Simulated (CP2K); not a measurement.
# SiH4 (silane): BLYP-D3(BJ)/DZVP-MOLOPT-SR-GTH (core potential)

What is the energy change on altering one bond length of SiH4 (silane) at BLYP-D3(BJ)/DZVP-MOLOPT-SR-GTH (core potential)? 

The results are computed with CP2K 2026.2.

1 further run of the same task is left out (set aside as unsound or not needed).

### Step 1. The molecule

The species is SiH4 (5 atoms), meant as a singlet with charge 0. SMILES: `[SiH4]`. The shape is that of a PBE0-D4/def2-TZVP optimisation.

Bond lengths: Si1–H2 1.485 Å, Si1–H3 1.485 Å, Si1–H4 1.485 Å, Si1–H5 1.485 Å. Angles: H2–Si1–H3 109.5°, H2–Si1–H4 109.5°, H2–Si1–H5 109.5°, H3–Si1–H4 109.5°, H3–Si1–H5 109.5°, H4–Si1–H5 109.5°.

### Step 2. A single-point energy at BLYP-D3(BJ)/DZVP-MOLOPT-SR-GTH (core potential)

The input, gas.inp:

```
&GLOBAL
 PROJECT gas
 RUN_TYPE ENERGY
 PRINT_LEVEL MEDIUM
&END
&FORCE_EVAL
 METHOD QUICKSTEP
 &DFT
  BASIS_SET_FILE_NAME BASIS_MOLOPT
  POTENTIAL_FILE_NAME GTH_POTENTIALS
  # Quickstep
  &QS
   METHOD GPW
   EPS_DEFAULT 1.0E-10
  &END
  &MGRID
   CUTOFF 400
   REL_CUTOFF 50
   NGRIDS 4
  &END
  # isolated system
  &POISSON
   PERIODIC NONE
   POISSON_SOLVER MULTIPOLE
  &END
  &SCF
   SCF_GUESS ATOMIC
   EPS_SCF 1.0E-06
   MAX_SCF 150
   ADDED_MOS 10
   &DIAGONALIZATION
    ALGORITHM STANDARD
   &END
   &MIXING
    METHOD DIRECT_P_MIXING
    ALPHA 0.4
   &END
  &END
  # exchange and correlation
  &XC
   &XC_FUNCTIONAL BLYP
   &END
   &VDW_POTENTIAL
    POTENTIAL_TYPE PAIR_POTENTIAL
    &PAIR_POTENTIAL
     TYPE DFTD3(BJ)
     PARAMETER_FILE_NAME dftd3.dat
     REFERENCE_FUNCTIONAL BLYP
     R_CUTOFF 15
    &END
   &END
  &END
  &PRINT
   &MOMENTS
    PERIODIC F
    REFERENCE COM
    MAX_MOMENT 1
   &END
   &MO ON
    ENERGIES T
    OCCUPATION_NUMBERS T
    NDIGITS 6
    &EACH
     QS_SCF 0
    &END
    ADD_LAST NUMERIC
   &END
   &HIRSHFELD OFF
   &END
  &END
 &END
 &SUBSYS
  # vacuum box
  &CELL
   ABC 9.3 9.1 9.2
   PERIODIC NONE
  &END
  &COORD
   Si     0.000000     0.000000    -0.000100
   H      0.967600    -0.688400     0.890900
   H     -1.331000     0.044900     0.656000
   H     -0.105100    -0.740300    -1.282600
   H      0.468500     1.383800    -0.264200
  &END
  &TOPOLOGY
   &CENTER_COORDINATES
   &END
  &END
  &KIND Si
   BASIS_SET DZVP-MOLOPT-SR-GTH-q4
   POTENTIAL GTH-BLYP-q4
  &END
  &KIND H
   BASIS_SET DZVP-MOLOPT-SR-GTH-q1
   POTENTIAL GTH-BLYP-q1
  &END
 &END
&END
```

On the command line:

```console
$ OMP_NUM_THREADS=1 cp2k.psmp gas.inp > gas.out
```

The program printed:

```text
CP2K| version string:                                       CP2K version 2026.2
[...]
 GLOBAL| Method name                                                        CP2K
[...]
 GLOBAL| Run type                                                         ENERGY
[...]
 DFT| Spin restricted Kohn-Sham (RKS) calculation                            RKS
 DFT| Multiplicity                                                             1
[...]
 DFT| Charge                                                                   0
[...]
 FUNCTIONAL| BECKE88:
 FUNCTIONAL| LYP:
[...]
 QS| Method:                                                                 GPW
[...]
 QS| Density cutoff [a.u.]:                                                200.0
[...]
 QS| Relative density cutoff [a.u.]:                                        25.0
[...]
                             - Atoms:                                          5
[...]
                             - Spherical basis functions:                     33
[...]
 Number of electrons:                                                          8
[...]
     1 P_Mix/Diag. 0.40E+00    0.7     1.22653956        -5.6604328739 -5.66E+00
[...]
    13 DIIS/Diag.  0.39E-07    0.8     0.00000001        -6.2491460229 -1.12E-11
  *** SCF run converged in    13 steps ***
[...]
  Overlap energy of the core charge distribution:               0.00000003680045
  Self energy of the core charge distribution:                -15.89988826361859
  Core Hamiltonian energy:                                      4.14983309622309
  Hartree energy:                                               8.07336650518590
  Exchange-correlation energy:                                 -2.56856652552009
  Dispersion energy:                                           -0.00389087199189
  Total energy:                                                -6.24914602292114
[...]
                     Mulliken Population Analysis
 #  Atom  Element  Kind  Atomic population                           Net charge
       1     Si       1          4.142824                             -0.142824
       2     H        2          0.964413                              0.035587
       3     H        2          0.964255                              0.035745
       4     H        2          0.964301                              0.035699
       5     H        2          0.964206                              0.035794
 # Total charge                              8.000000                  0.000000
[...]
  Dipole moment [Debye]
    X= -0.1885899E-02 Y=  0.2839807E-02 Z= -0.2054632E-02  Total=      0.0039803
 ENERGY| Total FORCE_EVAL ( QS ) energy [hartree]             -6.249146022921137
[...]
```

Wall time 11 s (1 thread of Arm Neoverse V1, shared host); peak memory 0.74 GiB.

### Step 3. The distorted shape, same level

The input, job.inp:

```
&GLOBAL
   PROJECT_NAME job
   RUN_TYPE ENERGY
   PRINT_LEVEL MEDIUM
&END GLOBAL

&FORCE_EVAL
   METHOD QS
   &DFT
      BASIS_SET_FILE_NAME BASIS_MOLOPT
      POTENTIAL_FILE_NAME GTH_POTENTIALS
      &QS
         METHOD GPW
         EPS_DEFAULT 1.0E-10
      &END QS
      &MGRID
         CUTOFF 400
         REL_CUTOFF 50
         NGRIDS 4
      &END MGRID
      &POISSON
         PERIODIC NONE
         POISSON_SOLVER MULTIPOLE
      &END POISSON
      &SCF
         SCF_GUESS ATOMIC
         EPS_SCF 1.0E-06
         MAX_SCF 80
         ADDED_MOS 10
         &DIAGONALIZATION
            ALGORITHM STANDARD
         &END DIAGONALIZATION
         &MIXING
            METHOD PULAY_MIXING
            ALPHA 0.3
            NBUFFER 4
         &END MIXING
      &END SCF
      &XC
         &XC_FUNCTIONAL BLYP
         &END XC_FUNCTIONAL
         &VDW_POTENTIAL
            POTENTIAL_TYPE PAIR_POTENTIAL
            &PAIR_POTENTIAL
               TYPE DFTD3(BJ)
               PARAMETER_FILE_NAME dftd3.dat
               REFERENCE_FUNCTIONAL BLYP
               R_CUTOFF 15
            &END PAIR_POTENTIAL
         &END VDW_POTENTIAL
      &END XC
      &PRINT
         &MOMENTS
            PERIODIC F
            REFERENCE COM
            MAX_MOMENT 1
         &END MOMENTS
         &MO ON
            ENERGIES T
            OCCUPATION_NUMBERS T
            NDIGITS 6
            &EACH
               QS_SCF 0
            &END EACH
            ADD_LAST NUMERIC
         &END MO
         &HIRSHFELD OFF
         &END HIRSHFELD
      &END PRINT
   &END DFT
   &SUBSYS
      &CELL
         ABC 9.3 10.2 9.2
         PERIODIC NONE
      &END CELL
      &COORD
         Si    -0.374786    -1.106999     0.211172
         H      0.592814    -1.795399     1.102172
         H     -1.705786    -1.062099     0.867272
         H     -0.479886    -1.847299    -1.071328
         H      0.468500     1.383800    -0.264200
      &END COORD
      &TOPOLOGY
         &CENTER_COORDINATES
         &END CENTER_COORDINATES
      &END TOPOLOGY
      &KIND Si
         BASIS_SET DZVP-MOLOPT-SR-GTH-q4
         POTENTIAL GTH-BLYP-q4
      &END KIND
      &KIND H
         BASIS_SET DZVP-MOLOPT-SR-GTH-q1
         POTENTIAL GTH-BLYP-q1
      &END KIND
   &END SUBSYS
&END FORCE_EVAL
```

On the command line:

```console
$ OMP_NUM_THREADS=1 cp2k.psmp -i job.inp -o job.out
```

The program printed:

```text
CP2K| version string:                                       CP2K version 2026.2
[...]
 GLOBAL| Method name                                                        CP2K
[...]
 GLOBAL| Run type                                                         ENERGY
[...]
 DFT| Spin restricted Kohn-Sham (RKS) calculation                            RKS
 DFT| Multiplicity                                                             1
[...]
 DFT| Charge                                                                   0
[...]
 FUNCTIONAL| BECKE88:
 FUNCTIONAL| LYP:
[...]
 QS| Method:                                                                 GPW
[...]
 QS| Density cutoff [a.u.]:                                                200.0
[...]
 QS| Relative density cutoff [a.u.]:                                        25.0
[...]
                             - Atoms:                                          5
[...]
                             - Spherical basis functions:                     33
[...]
 Number of electrons:                                                          8
[...]
     1 NoMix/Diag. 0.30E+00    0.8     1.01612833        -5.5934277015 -5.59E+00
[...]
    14 Pulay/Diag. 0.30E+00    0.9     0.00000039        -6.1136892311  5.87E-08
  *** SCF run converged in    14 steps ***
[...]
  Overlap energy of the core charge distribution:               0.00000002760897
  Self energy of the core charge distribution:                -15.89988826361859
  Core Hamiltonian energy:                                      4.03183248978321
  Hartree energy:                                               8.21805398716376
  Exchange-correlation energy:                                 -2.45911986357094
  Dispersion energy:                                           -0.00456760848256
  Total energy:                                                -6.11368923111614
[...]
                     Mulliken Population Analysis
 #  Atom  Element  Kind  Atomic population                           Net charge
       1     Si       1          4.273835                             -0.273835
       2     H        2          0.952506                              0.047494
       3     H        2          0.952172                              0.047828
       4     H        2          0.952447                              0.047553
       5     H        2          0.869040                              0.130960
 # Total charge                              8.000000                 -0.000000
[...]
  Dipole moment [Debye]
    X=  0.9790277E-01 Y=  0.3084002E+00 Z= -0.5733452E-01  Total=      0.3286075
 ENERGY| Total FORCE_EVAL ( QS ) energy [hartree]             -6.113689231116136
[...]
```

It took 14 s on 1 thread of Arm Neoverse V1, shared host; peak memory 1.1 GiB.

### Step 4. Results

Level: BLYP-D3(BJ)/DZVP-MOLOPT-SR-GTH (core potential).

| quantity | value |
| --- | --- |
| first shape: total energy | -6.24915 Eh |
| first shape: dipole moment | 0.00 D |
| first shape: HOMO energy | -8.36 eV |
| first shape: LUMO energy | 1.07 eV |
| first shape: HOMO–LUMO gap | 9.43 eV |
| first shape: dispersion energy | -10.22 kJ/mol |
| distorted shape: total energy | -6.11369 Eh |
| distorted shape: dipole moment | 0.33 D |
| distorted shape: HOMO energy | -5.75 eV |
| distorted shape: LUMO energy | -2.55 eV |
| distorted shape: HOMO–LUMO gap | 3.21 eV |
| distorted shape: dispersion energy | -11.99 kJ/mol |
| energy change with the Si1–H5 bond stretched from 1.485 to 2.672 Å | 3.686 eV |

One bond (distorted shape) is far stretched, which a spin-restricted single reference describes badly; a broken-symmetry solution may lie lower. With the Si1–H5 bond stretched from 1.485 to 2.672 Å the energy rises by 3.69 eV (356 kJ/mol). The first shape isn't relaxed at this level, so the change isn't measured from a minimum. A restricted reference can't describe the breaking bond well at this length.
